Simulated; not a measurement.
A run for the program: R-CCSD(T)/aug-cc-pV(T+d)Z on CH4 (SMILES C). Files ending in .json are basis or fitting sets from the Basis Set Exchange.

Input:
```yaml
crystal:
  periodic: [false, false, false]
  atoms:
    - {symbol: C, position_ang: [0.05535167, -0.12600641, 0.04638941]}
    - {symbol: H, position_ang: [-0.37250102, -1.04826816, 0.43674512]}
    - {symbol: H, position_ang: [-0.53475486, 0.72179821, 0.39153250]}
    - {symbol: H, position_ang: [1.07997198, -0.02251147, 0.39980190]}
    - {symbol: H, position_ang: [0.04670512, -0.15459481, -1.04226216]}
basis:
  gaussian:
    orbitals: aug-cc-pV_T+d_Z.json
magnetization: {spin_polarized: false}
correlation: {method: ccsd_t, electrons: outside_noble_gas}
scf: {lower_state_search: off}
```

Output:

```
WARN dft: RAYON_NUM_THREADS=1 ignored (pool sized by the plan → 1); use --threads N
Functional definition: HF
these checks for a lower state are left out or cut short: stability, starts, cluster_reference, orbital_swaps, neighbouring_geometries, increment
integrals: 0.28 GiB planned
754 factors; integrals over basis functions are off by at most 9.6e-4 eV
mean field: 0.20 GiB planned
mean field evaluation 1: about -1092.8175 eV, gradient 2.5e1 eV
mean field evaluation 2: about -1092.8175 eV, gradient 2.5e1 eV
mean field evaluation 4: about -1094.2548 eV, gradient 1.5e0 eV
mean field evaluation 8: about -1094.2671 eV, gradient 2.2e-4 eV
mean field -1094.26712856 eV, -40.2135752538 hartree, gradient 3.6e-7 eV, S^2 0.000000; 0 other end points of the search recorded, 0 dependent functions left out
1 core orbitals not correlated
reference -1094.26712856 eV, -40.2135752538 hartree; 4, 4 occupied and 133, 133 virtual orbitals, 754 factors
second order -5.46575941 eV of doubles, -0.00000000 eV of singles
coupled cluster: 0.71 GiB planned
cycle   1  -5.84628643 eV  change   -3.8e-1 eV  update   4.3e-2
cycle   2  -5.99232794 eV  change   -1.5e-1 eV  update   1.2e-2
cycle   3  -6.00847601 eV  change   -1.6e-2 eV  update   3.6e-3
cycle   4  -6.00819883 eV  change    2.8e-4 eV  update   8.3e-4
cycle   5  -6.00821509 eV  change   -1.6e-5 eV  update   1.9e-4
cycle   6  -6.00823568 eV  change   -2.1e-5 eV  update   5.6e-5
cycle   7  -6.00824108 eV  change   -5.4e-6 eV  update   1.2e-5
cycle   8  -6.00824569 eV  change   -4.6e-6 eV  update   3.0e-6
perturbative correction -0.17835264 eV, -0.0065543385 hartree
Total energy: -1100.45372689 eV, -40.4409285488 hartree
Checks for a lower state left out: stability, starts, cluster_reference, orbital_swaps, neighbouring_geometries, increment
```

Self-consistency was reached.

Cost: about 9 core-seconds (a rough figure).
